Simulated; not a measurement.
Results of LDA (PAW) for cubic perovskite KNbO3 (cubic high-temperature phase).

Run with plane-wave cutoff 520 eV, 6×6×6 k mesh, no spin polarisation, scalar-relativistic PAW data made under PBE.

The cell has the measured lattice: a = b = c = 4.020 Å, α = β = γ = 90.00°.

Task: What does this level give for the Voigt–Reuss–Hill bulk modulus, elastic constant C11, elastic constant C44, elastic constant C12 and Poisson ratio?

Result: 
- Voigt–Reuss–Hill bulk modulus: 163 GPa
- elastic constant C11: 365 GPa
- elastic constant C44: 91.9 GPa
- elastic constant C12: 62.0 GPa
- Poisson ratio: 0.220

Note: held by symmetry at 0 K, a high-temperature phase can be a saddle point; the cell isn't this level's own, so it is under some stress, which shifts stiffness and frequencies.

Elastic constants are with the ions relaxed.

Computed values are for the static lattice.

Computing time: roughly 40 core-seconds.

The program is an electronic-structure code.
